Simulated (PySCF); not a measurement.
**Computed NMR parameters against published values**

Geometry:
| atom | x (Å) | y (Å) | z (Å) |
| --- | --- | --- | --- |
| C1 | -1.748 | -0.099 | -0.032 |
| C2 | -0.271 | 0.072 | 0.006 |
| C3 | 0.711 | -0.949 | -0.135 |
| C4 | 1.917 | -0.332 | -0.036 |
| O5 | 1.761 | 0.988 | 0.156 |
| C6 | 0.435 | 1.224 | 0.180 |
| H7 | -2.242 | 0.862 | 0.088 |
| H8 | -2.057 | -0.538 | -0.979 |
| H9 | -2.074 | -0.764 | 0.768 |
| H10 | 0.530 | -1.994 | -0.287 |
| H11 | 2.920 | -0.707 | -0.083 |
| H12 | 0.120 | 2.238 | 0.328 |

Published estimates (parent shift plus substituent increments) and measurements: δ ¹H H11 7.30; H12 7.17; H10 6.21 ppm (estimated from measurements, as parent shift plus tabulated substituent increment; solution, not stated per compound (mostly CDCl3 or CCl4); Pretsch, Buehlmann, Badertscher, Structure Determination of Organic Compounds, 4th ed. (2009)).

PySCF 2.14 calculation with σ from GIAO-PBE0/pcSseg-1 and geometry: GFN2-xTB; one averaged value for each set of equivalent atoms, gas phase, no relativistic terms, single conformer.

Problem. What does the calculation give, and how does it compare?

Solution. 
Reference values: estimated from measurements, as parent shift plus tabulated substituent increment (solution, not stated per compound (mostly CDCl3 or CCl4); Pretsch, Buehlmann, Badertscher, Structure Determination of Organic Compounds, 4th ed. (2009)).
```tsv
atoms	quantity	reference	computed	computed, scaled
H11	δ ¹H	7.30	7.46	7.13
H12	δ ¹H	7.17	7.33	7.01
H10	δ ¹H	6.21	6.56	6.27
```

Computed shifts are σ(ref) − σ with the named reference compound (TMS for H and C) calculated as an isolated molecule at the same level. The measured values may be among those fitted. Shieldings were converted by linear fits to measured shifts (mostly CDCl3, TMS scale, for H and C): ¹H (scatter 0.17 ppm rms, 0.18 ppm with the 4 outliers that the fit left out). A few per cent of atoms miss by over 2 rms, more outside the fitted compound classes.

Problem. How far are the unscaled ¹H shifts from the references?

Solution. Mean signed difference +0.22 ppm, mean absolute 0.22 ppm over 3 comparisons; the largest is +0.35 ppm at H10 (hydrogen on an aromatic CH).

Run time: the PBE0/pcSseg-1 NMR shielding run behind this (12 atoms in its input) took 14 s of wall time on one thread (processor not recorded).
